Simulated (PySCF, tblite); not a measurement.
# C₄H₄S: protonation, NMR shifts, electronic excitations, part 3 of 4

tblite 0.8.0 and PySCF 2.14.0. Atoms count from 0. Earlier steps stand in the parts before.

### 23 Harmonic vibrations (C4H5S+, c1cc[sH+]c1): PBE0-D3(BJ)/def2-SVP

What the job is given:

```
{"job": {"xc": "PBE0", "basis": "def2-SVP", "d3": "d3bj", "grid": 2, "kind": "hessian"}, "charge": 1, "multiplicity": 1}
C      0.577843    -0.747621     0.133980
C     -0.832710    -0.380569     0.176958
C     -1.087926     0.883566    -0.207287
S      0.415544     1.631530    -0.772274
C      1.393857     0.237570    -0.283440
H      0.947466    -1.735382     0.419485
H     -1.619557    -1.067862     0.496823
H     -2.028765     1.427737    -0.301871
H      2.473611     0.256770    -0.438402
H      0.671686     2.493360     0.256620
```

The log of the run:

```text
coarse grid: 9072 points
cycle   1  E = -552.6413753675  dE =  1.083e+00  |g| = 3.305e-01  |ddm| = 3.425e+00
cycle   2  E = -552.6137717773  dE =  2.760e-02  |g| = 4.563e-01  |ddm| = 1.106e+00
cycle   3  E = -552.6749568901  dE = -6.119e-02  |g| = 9.312e-02  |ddm| = 6.578e-01
cycle   4  E = -552.6770370913  dE = -2.080e-03  |g| = 2.938e-02  |ddm| = 1.048e-01
cycle   5  E = -552.6772425604  dE = -2.055e-04  |g| = 7.517e-03  |ddm| = 3.238e-02
cycle   6  E = -552.6772578734  dE = -1.531e-05  |g| = 1.329e-03  |ddm| = 9.629e-03
cycle   7  E = -552.6772583293  dE = -4.559e-07  |g| = 2.647e-04  |ddm| = 1.710e-03
final grid: 83440 points
cycle   8  E = -552.7371803803  dE = -1.226e-05  |g| = 6.906e-03  |ddm| = 2.348e-02
cycle   9  E = -552.7371723403  dE =  8.040e-06  |g| = 8.574e-03  |ddm| = 1.706e-02
cycle  10  E = -552.7371933352  dE = -2.099e-05  |g| = 1.088e-03  |ddm| = 1.086e-02
cycle  11  E = -552.7371936621  dE = -3.270e-07  |g| = 2.540e-04  |ddm| = 1.316e-03
cycle  12  E = -552.7371936789  dE = -1.674e-08  |g| = 2.854e-05  |ddm| = 2.623e-04
cycle  13  E = -552.7371936791  dE = -1.955e-10  |g| = 1.200e-05  |ddm| = 4.458e-05
cycle  14  E = -552.7371936791  dE = -4.115e-11  |g| = 2.301e-06  |ddm| = 1.833e-05
converged SCF energy = -552.7371936791

mode    cm-1
  1     341.1
  2     475.0
  3     561.9
  4     658.2
  5     677.1
  6     694.6
  7     784.9
  8     816.0
  9     819.2
 10     882.8
 11     959.1
 12     989.2
 13    1022.5
 14    1102.4
 15    1102.9
 16    1248.0
 17    1351.2
 18    1590.6
 19    1656.4
 20    2599.1
 21    3242.6
 22    3250.0
 23    3278.8
 24    3283.3
ZPE 199.700  H(298)-E 213.935  G(298)-E 127.412 kJ/mol  S 290.20 J/(mol K)
```

It took 3.5 min on 1 thread of Arm Neoverse N1, shared host; peak memory 1.5 GiB.

Zero-point energy 199.70 kJ/mol (xTB gave 189.33).

### 24 Single point (C₄H₅S+, c1cc[sH+]c1): wB97X-D3(BJ)/def2-TZVP

Geometry: PBE0-D3(BJ)/def2-SVP.

The job, as its differences from that of step 23:

```diff
@@ -1,2 +1,2 @@
-{"job": {"xc": "PBE0", "basis": "def2-SVP", "d3": "d3bj", "grid": 2, "kind": "hessian"}, "charge": 1, "multiplicity": 1}
+{"job": {"kind": "sp", "xc": "wB97X", "basis": "def2-TZVP", "d3": "d3bj", "grid": 2}, "charge": 1, "multiplicity": 1}
 C      0.577843    -0.747621     0.133980
```

The log of the run:

```text
coarse grid: 9072 points
cycle   1  E = -553.4118069934  dE =  1.377e+00  |g| = 3.847e-01  |ddm| = 2.505e+00
cycle   2  E = -553.4488891911  dE = -3.708e-02  |g| = 2.628e-01  |ddm| = 7.523e-01
cycle   3  E = -553.4640877590  dE = -1.520e-02  |g| = 6.688e-02  |ddm| = 2.602e-01
cycle   4  E = -553.4652919610  dE = -1.204e-03  |g| = 2.938e-02  |ddm| = 8.899e-02
cycle   5  E = -553.4655224132  dE = -2.305e-04  |g| = 4.472e-03  |ddm| = 3.583e-02
cycle   6  E = -553.4655389633  dE = -1.655e-05  |g| = 1.887e-03  |ddm| = 1.138e-02
cycle   7  E = -553.4655415112  dE = -2.548e-06  |g| = 5.773e-04  |ddm| = 4.819e-03
final grid: 83440 points
cycle   8  E = -553.4570458448  dE = -2.921e-05  |g| = 2.726e-03  |ddm| = 2.826e-02
cycle   9  E = -553.4570467481  dE = -9.033e-07  |g| = 2.011e-03  |ddm| = 4.141e-03
cycle  10  E = -553.4570476126  dE = -8.645e-07  |g| = 1.902e-04  |ddm| = 1.571e-03
cycle  11  E = -553.4570476255  dE = -1.290e-08  |g| = 1.167e-04  |ddm| = 3.603e-04
cycle  12  E = -553.4570476294  dE = -3.917e-09  |g| = 3.374e-05  |ddm| = 9.966e-05
converged SCF energy = -553.4570476294
```

It took 16 s on 1 thread of Arm Neoverse N1, shared host; peak memory 0.64 GiB.

### 25 Single point (C₄H₅S+, c1cc[sH+]c1): wB97X-D3(BJ)/def2-TZVP in dichloromethane

Geometry: PBE0-D3(BJ)/def2-SVP.

The job, as its differences from that of step 24:

```diff
@@ -1,2 +1,2 @@
-{"job": {"kind": "sp", "xc": "wB97X", "basis": "def2-TZVP", "d3": "d3bj", "grid": 2}, "charge": 1, "multiplicity": 1}
+{"job": {"kind": "sp", "xc": "wB97X", "basis": "def2-TZVP", "d3": "d3bj", "grid": 2, "solvent": "dichloromethane"}, "charge": 1, "multiplicity": 1}
 C      0.577843    -0.747621     0.133980
```

The log of the run:

```text
final grid: 83440 points
cycle   1  E = -553.5418034400  dE = -5.842e-04  |g| = 1.604e-02  |ddm| = 2.105e-01
cycle   2  E = -553.5418551687  dE = -5.173e-05  |g| = 1.196e-02  |ddm| = 4.007e-02
cycle   3  E = -553.5418922759  dE = -3.711e-05  |g| = 2.713e-03  |ddm| = 1.011e-02
cycle   4  E = -553.5418953751  dE = -3.099e-06  |g| = 8.311e-04  |ddm| = 6.294e-03
cycle   5  E = -553.5418957337  dE = -3.587e-07  |g| = 2.825e-04  |ddm| = 1.906e-03
cycle   6  E = -553.5418957618  dE = -2.808e-08  |g| = 7.202e-05  |ddm| = 4.500e-04
cycle   7  E = -553.5418957657  dE = -3.842e-09  |g| = 1.536e-05  |ddm| = 3.487e-04
converged SCF energy = -553.5418957657
```

It took 15 s on 1 thread of Arm Neoverse N1, shared host; peak memory 0.75 GiB.

### 26 Protonation: wB97X-D3(BJ)/def2-TZVP

This step combines the energies above: geometries from PBE0-D3(BJ)/def2-SVP, zero-point and thermal terms from PBE0-D3(BJ)/def2-SVP.

What the job is given:

```
{"job": {"kind": "pa", "geom": {"xc": "PBE0", "basis": "def2-SVP", "d3": "d3bj", "grid": 1}, "hess": 1, "level": {"xc": "wB97X", "basis": "def2-TZVP", "d3": "d3bj", "solvents": ["dichloromethane"]}}, "charge": 0, "multiplicity": 1}
C      0.532317    -0.842107     0.083869
C     -0.850618    -0.503331     0.119830
C     -1.065115     0.837918    -0.061238
S      0.409623     1.689825    -0.276645
C      1.332847     0.250571    -0.123364
H      0.919405    -1.854627     0.206119
H     -1.655072    -1.223880     0.273577
H     -2.014466     1.371709    -0.079670
H      2.419151     0.285538    -0.195838
```

Output (the driver's rows laid out field by field):

```text
protonation site by site, wB97X-D3(BJ)/def2-TZVP // PBE0-D3(BJ)/def2-SVP

row 1
  formula                 C4H5S
  charge                  1
  multiplicity            1
  smiles                  C1=CC[S+]=C1
  kept                    yes
  pieces                  1
  point_group             Cs
  atom                    2
  element                 C
  electronic              852.56
  enthalpy                828.98
  free_energy             800.01
  solution                dichloromethane 1006.56
  share_gas               1.0
  share_solution          dichloromethane 1.0

row 2
  formula                 C4H5S
  charge                  1
  multiplicity            1
  smiles                  C1=C[S+]=CC1
  kept                    yes
  pieces                  1
  point_group             Cs
  atom                    0
  element                 C
  electronic              818.03
  enthalpy                796.58
  free_energy             767.83
  solution                dichloromethane 974.81
  share_gas               2.303e-06
  share_solution          dichloromethane 2.739e-06

row 3
  formula                 C4H5S
  charge                  1
  multiplicity            1
  smiles                  c1cc[sH+]c1
  kept                    yes
  pieces                  1
  point_group             Cs
  atom                    3
  element                 S
  electronic              767.52
  enthalpy                749.35
  free_energy             720.6
  solution                dichloromethane 932.9
  share_gas               1.225e-14
  share_solution          dichloromethane 1.245e-13
```

It took 17 min on 1 thread of Arm Neoverse N1, shared host; peak memory 0.75 GiB.

Energy given off on adding a proton (kJ/mol, gas phase, 298 K for the thermal columns):

| site | product | electronic | enthalpy | free energy |
| --- | --- | --- | --- | --- |
| C2 | C1=CC[S+]=C1 | 852.6 | 829.0 | 800.0 |
| C0 | C1=C[S+]=CC1 | 818.0 | 796.6 | 767.8 |
| S3 | c1cc[sH+]c1 | 767.5 | 749.4 | 720.6 |

Free energies in a continuum (kJ/mol, same sign; the bare proton is left unsolvated, so these are no solution acidities or basicities): dichloromethane: C2 1006.6, C0 974.8, S3 932.9.

### 27 NMR shifts: GIAO PBE0/pcSseg-1

What the job is given:

```
{"job": {"kind": "nmr", "xc": "PBE0", "basis": "pcSseg-1", "pop": false}, "charge": 0, "multiplicity": 1}
C      0.532317    -0.842107     0.083869
C     -0.850618    -0.503331     0.119830
C     -1.065115     0.837918    -0.061238
S      0.409623     1.689825    -0.276645
C      1.332847     0.250571    -0.123364
H      0.919405    -1.854627     0.206119
H     -1.655072    -1.223880     0.273577
H     -2.014466     1.371709    -0.079670
H      2.419151     0.285538    -0.195838
```

With the program's defaults for keys left out, this is: GIAO PBE0/pcSseg-1 NMR shielding, non-relativistic, gas phase.

The log of the run:

```text
coarse grid: 8448 points
cycle   1  E = -552.5869805406  dE =  8.385e-01  |g| = 2.984e-01  |ddm| = 2.964e+00
cycle   2  E = -552.5657329820  dE =  2.125e-02  |g| = 4.063e-01  |ddm| = 6.788e-01
cycle   3  E = -552.6102805340  dE = -4.455e-02  |g| = 6.654e-02  |ddm| = 4.704e-01
cycle   4  E = -552.6114950349  dE = -1.215e-03  |g| = 2.484e-02  |ddm| = 1.014e-01
cycle   5  E = -552.6116418130  dE = -1.468e-04  |g| = 7.012e-03  |ddm| = 2.528e-02
cycle   6  E = -552.6116539518  dE = -1.214e-05  |g| = 1.901e-03  |ddm| = 9.104e-03
cycle   7  E = -552.6116546981  dE = -7.462e-07  |g| = 1.976e-04  |ddm| = 1.752e-03
final grid: 78072 points
cycle   8  E = -552.6443453529  dE = -1.324e-05  |g| = 7.849e-03  |ddm| = 2.484e-02
cycle   9  E = -552.6443237696  dE =  2.158e-05  |g| = 1.171e-02  |ddm| = 1.882e-02
cycle  10  E = -552.6443610175  dE = -3.725e-05  |g| = 1.135e-03  |ddm| = 1.310e-02
cycle  11  E = -552.6443613797  dE = -3.622e-07  |g| = 2.886e-04  |ddm| = 1.370e-03
cycle  12  E = -552.6443614001  dE = -2.038e-08  |g| = 3.751e-05  |ddm| = 2.765e-04
cycle  13  E = -552.6443614004  dE = -3.479e-10  |g| = 1.457e-05  |ddm| = 6.358e-05
converged SCF energy = -552.6443614004

GIAO shielding tensors (ppm)
atom      isotropic    diamagn.    paramagn.     s11        s22        s33       span
  0 C       52.965     252.081    -199.116    -32.143     38.860    152.180    184.322
  1 C       52.966     252.076    -199.110    -32.129     38.860    152.168    184.297
  2 C       51.607     258.649    -207.042    -40.240     49.979    145.081    185.321
  3 S      275.136    1055.854    -780.718    137.858    270.880    416.670    278.812
  4 C       51.594     258.662    -207.068    -40.245     49.966    145.060    185.305
  5 H       24.079      30.212      -6.133     21.017     24.078     27.143      6.126
  6 H       24.080      30.216      -6.136     21.017     24.078     27.144      6.127
  7 H       24.093      30.086      -5.993     21.135     24.370     26.774      5.640
  8 H       24.093      30.083      -5.991     21.135     24.370     26.774      5.639
```

Wall time 11 s (1 thread of Arm Neoverse N1, shared host); peak memory 0.53 GiB.

Shifts follow as δ = σ(reference) − σ, with reference shieldings (ppm) from runs at the same level and on the same kind of geometry: 1H TMS 31.27, 13C TMS 184.4, 33S CS2 496. The references are single molecules in the gas phase. Atoms listed in one row are averaged.

```
 atoms                                         environment  σ (ppm)  δ (ppm)  δ scaled to CDCl3
C2, C4                 aromatic CH next to the ring sulfur     51.6    132.8              124.9
C0, C1                                         aromatic CH     53.0    131.4              127.1
H5, H6                          hydrogen on an aromatic CH    24.08     7.19               7.03
H7, H8  hydrogen on an aromatic CH next to the ring sulfur    24.09     7.17               7.02
    S3                                aromatic ring sulfur      275      221                  –
```

The scaled column applies a straight-line fit of computed shieldings to shifts measured in CDCl3, with any fitted terms for Cl, Br or S neighbours (root-mean-square error 0.21 ppm for H, 2.0 ppm for C).

Ring of atoms C0, C1, C2, S3, C4: NICS(0) -13.6, NICS(1) -12.0, NICS(1)zz -29.3 ppm (means of both faces).

### 28 Electronic excitations: TDDFT B3LYP/def2-SVPD

The job, as its differences from that of step 27:

```diff
@@ -1,2 +1,2 @@
-{"job": {"kind": "nmr", "xc": "PBE0", "basis": "pcSseg-1", "pop": false}, "charge": 0, "multiplicity": 1}
+{"job": {"kind": "uv", "xc": "B3LYP", "basis": "def2-SVPD", "nstates": 6, "ntriplets": 0}, "charge": 0, "multiplicity": 1}
 C      0.532317    -0.842107     0.083869
```

With the program's defaults for keys left out, this is: TDDFT B3LYP/def2-SVPD, vertical, gas phase, core orbitals frozen in the response.

The log of the run:

```text
coarse grid: 8448 points
cycle   1  E = -552.6988747337  dE =  7.596e-01  |g| = 3.324e-01  |ddm| = 5.403e+00
cycle   2  E = -552.6550147451  dE =  4.386e-02  |g| = 5.094e-01  |ddm| = 1.551e+00
cycle   3  E = -552.7289029576  dE = -7.389e-02  |g| = 7.336e-02  |ddm| = 1.118e+00
cycle   4  E = -552.7304188028  dE = -1.516e-03  |g| = 3.066e-02  |ddm| = 2.042e-01
cycle   5  E = -552.7306579635  dE = -2.392e-04  |g| = 8.836e-03  |ddm| = 7.180e-02
cycle   6  E = -552.7306782464  dE = -2.028e-05  |g| = 2.296e-03  |ddm| = 2.012e-02
cycle   7  E = -552.7306795840  dE = -1.338e-06  |g| = 1.763e-04  |ddm| = 5.900e-03
final grid: 78072 points
cycle   8  E = -552.7986144930  dE = -2.335e-05  |g| = 3.664e-03  |ddm| = 1.062e-01
cycle   9  E = -552.7986097880  dE =  4.705e-06  |g| = 5.488e-03  |ddm| = 1.542e-02
cycle  10  E = -552.7986180943  dE = -8.306e-06  |g| = 7.082e-04  |ddm| = 1.175e-02
cycle  11  E = -552.7986182576  dE = -1.633e-07  |g| = 2.178e-04  |ddm| = 1.938e-03
cycle  12  E = -552.7986182689  dE = -1.129e-08  |g| = 7.016e-05  |ddm| = 4.889e-04
cycle  13  E = -552.7986182701  dE = -1.221e-09  |g| = 1.996e-05  |ddm| = 1.324e-04
cycle  14  E = -552.7986182702  dE = -9.322e-11  |g| = 6.929e-06  |ddm| = 6.424e-05
converged SCF energy = -552.7986182702

Static polarisability (au): isotropic 62.662, principal 42.476 69.703 75.807

Singlet excitations
state   eV       nm        f      main configurations
  1   5.7544    215.5   0.07821   H->L 0.95
  2   5.8153    213.2   0.07725   H-1->L 0.83, H->L+3 0.15
  3   6.0035    206.5   0.00567   H->L+1 0.98
  4   6.2576    198.1   0.00000   H-1->L+1 0.97
  5   6.4619    191.9   0.00000   H->L+2 0.97
  6   6.8207    181.8   0.00296   H-1->L+2 0.98
```

Run time: 17 s. Hardware: 1 thread of Arm Neoverse N1, shared host; peak memory 0.63 GiB.

The orbitals next to the gap, with their largest atomic shares:

| orbital | eV | atoms |
| --- | --- | --- |
| HOMO−3 | -10.56 | S3 27 %, C2 18 %, C4 18 % |
| HOMO−2 | -9.56 | S3 60 %, C4 9 %, C2 9 % |
| HOMO−1 | -7.07 | S3 42 %, C0 19 %, C1 19 % |
| HOMO | -6.71 | C2 29 %, C4 29 %, C1 15 % |
| LUMO | -0.67 | S3 23 %, C4 22 %, C2 22 % |
| LUMO+1 | 0.34 | S3 72 %, C4 8 %, C2 8 % |
| LUMO+2 | 0.68 | S3 45 %, C0 9 %, C1 9 % |

With each of the 6 states as a Gaussian band of 0.4 eV half-width at 1/e, the curve within the window shown has maxima at 214 nm (ε 6,400) L/(mol cm). Beyond the last state computed it falls off for lack of states. The curve at chosen wavelengths:

| nm | ε (L/mol/cm) |
| --- | --- |
| 174 | 68 |
| 177 | 99 |
| 179 | 116 |
| 182 | 133 |
| 185 | 157 |
| 187 | 194 |
| 190 | 330 |
| 192 | 511 |
| 195 | 980 |
| 198 | 1737 |
| 200 | 2398 |
| 203 | 3553 |
| 206 | 4738 |
| 208 | 5432 |
| 211 | 6172 |
| 214 | 6430 |
| 216 | 6318 |
| 219 | 5780 |
| 222 | 4930 |
| 224 | 4277 |
| 227 | 3286 |
| 229 | 2672 |
| 232 | 1874 |
| 235 | 1252 |
| 237 | 933 |
| 240 | 580 |

Ground-state properties from the same run:

| property | computed |
| --- | --- |
| dipole moment (D) | 0.51 |
| polarisability (Å³) | 9.29 |
| HOMO–LUMO gap (eV) | 6.04 |
| −ε(HOMO) (eV) | 6.71 |

### 29 NMR shifts (C₄H₅S+, C1=CC[S+]=C1): GIAO PBE0/pcSseg-1

What the job is given:

```
{"job": {"kind": "nmr", "xc": "PBE0", "basis": "pcSseg-1", "pop": false}, "charge": 1, "multiplicity": 1}
C      0.521050    -0.878391     0.011389
C     -0.770873    -0.510621     0.258762
C     -1.001570     0.940353     0.228262
S      0.581397     1.725712    -0.140137
C      1.346534     0.249698    -0.219736
H      0.896898    -1.902638    -0.011048
H     -1.588447    -1.208121     0.465123
H     -1.741125     1.241048    -0.540402
H      2.419633     0.208832    -0.438867
H     -1.385405     1.334759     1.190154
```

Method: GIAO PBE0/pcSseg-1 NMR shielding, non-relativistic, gas phase.

The log of the run:

```text
coarse grid: 9072 points
cycle   1  E = -552.9167112939  dE =  1.038e+00  |g| = 2.124e-01  |ddm| = 2.988e+00
cycle   2  E = -552.9152454561  dE =  1.466e-03  |g| = 2.367e-01  |ddm| = 4.693e-01
cycle   3  E = -552.9290931696  dE = -1.385e-02  |g| = 5.555e-02  |ddm| = 2.486e-01
cycle   4  E = -552.9297205491  dE = -6.274e-04  |g| = 3.342e-02  |ddm| = 8.127e-02
cycle   5  E = -552.9300181026  dE = -2.976e-04  |g| = 6.423e-03  |ddm| = 3.049e-02
cycle   6  E = -552.9300272009  dE = -9.098e-06  |g| = 1.570e-03  |ddm| = 6.216e-03
final grid: 83440 points
cycle   7  E = -552.9623235588  dE = -4.907e-06  |g| = 9.874e-03  |ddm| = 2.452e-02
cycle   8  E = -552.9622641050  dE =  5.945e-05  |g| = 1.737e-02  |ddm| = 2.564e-02
cycle   9  E = -552.9623497387  dE = -8.563e-05  |g| = 1.308e-03  |ddm| = 1.845e-02
cycle  10  E = -552.9623502302  dE = -4.914e-07  |g| = 2.082e-04  |ddm| = 1.455e-03
cycle  11  E = -552.9623502401  dE = -9.920e-09  |g| = 6.524e-05  |ddm| = 2.627e-04
cycle  12  E = -552.9623502410  dE = -8.800e-10  |g| = 3.437e-05  |ddm| = 9.382e-05
cycle  13  E = -552.9623502412  dE = -2.825e-10  |g| = 1.376e-05  |ddm| = 3.744e-05
converged SCF energy = -552.9623502412

GIAO shielding tensors (ppm)
atom      isotropic    diamagn.    paramagn.     s11        s22        s33       span
  0 C       35.527     252.961    -217.434    -46.573     11.196    141.957    188.530
  1 C      -12.966     255.568    -268.534   -114.923    -69.880    145.905    260.828
  2 C      118.535     255.819    -137.285     99.554    115.755    140.295     40.742
  3 S      100.241    1054.209    -953.968   -167.740     25.732    442.731    610.471
  4 C      -39.804     260.200    -300.003   -182.095    -72.664    135.348    317.443
  5 H       22.733      28.969      -6.236     20.156     23.312     24.731      4.575
  6 H       21.801      28.807      -7.006     19.684     20.436     25.284      5.601
  7 H       25.994      26.872      -0.878     20.561     24.205     33.215     12.654
  8 H       20.463      27.610      -7.146     16.328     19.603     25.460      9.132
  9 H       25.990      26.692      -0.702     20.558     24.205     33.206     12.649
```

Run time: 13 s. Hardware: 1 thread of Arm Neoverse N1, shared host; peak memory 0.57 GiB.

The references, computed at this level on geometries of the same kind, shield at (ppm): 1H TMS 31.27, 13C TMS 184.4, 33S CS2 496. Their shielding less the atom's gives the shift. The references are single molecules in the gas phase. Atoms listed in one row are averaged.

```
 atoms                          environment  σ (ppm)  δ (ppm)
    C4             carbon bonded to C, S, H    -39.8    224.2
    C1              carbon bonded to 2 C, H    -13.0    197.4
    C0              carbon bonded to 2 C, H     35.5    148.9
    C2           carbon bonded to C, S, 2 H    118.5     65.9
    H8  hydrogen on a carbon bonded to C, S    20.46    10.80
    H6   hydrogen on a carbon bonded to 2 C    21.80     9.47
    H5   hydrogen on a carbon bonded to 2 C    22.73     8.53
H7, H9  hydrogen on a carbon bonded to C, S    25.99     5.28
    S3                 sulfur bonded to 2 C      100      395
```

Ring of atoms C0, C1, C2, S3, C4: NICS(0) -5.7, NICS(1) -8.2, NICS(1)zz -16.9 ppm (means of both faces).

(Continued in part 4 of 4.)
